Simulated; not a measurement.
System: rock-salt HfC. Method: r²SCAN (PAW).

Settings: plane-wave cutoff 600 eV, 24×24×24 k mesh, Fermi–Dirac smearing of 0.071 eV width, scalar-relativistic PAW data made under PBE.

Computed at the level's own relaxed cell.

Hill averages of the elastic tensor: K = 244.7 GPa, G = 194.7 GPa. Volume 12.492 Å³/atom, mean atomic mass 95.250 u.

Question: Work out the density, the sound velocities of a polycrystal and the elastic Debye temperature, and Pugh's ratio at this level.

Answer: ρ = 1.66054 × 95.250/12.492 = 12.661 g/cm³. v_l = √[(K + 4G/3)/ρ] = 6.311 km/s and v_t = √(G/ρ) = 3.921 km/s. The mean follows from 3/v_m³ = 1/v_l³ + 2/v_t³: v_m = 4.322 km/s. Θ_D = (ħ/k_B) v_m (6π²/V)^(1/3) = 76.38 K Å s/km × 4.322 × 1.6799 Å⁻¹ = 555 K, counting all atoms of the cell. K/G = 1.26, to be set beside Pugh's rough bound of 1.75 between brittle and ductile metals.
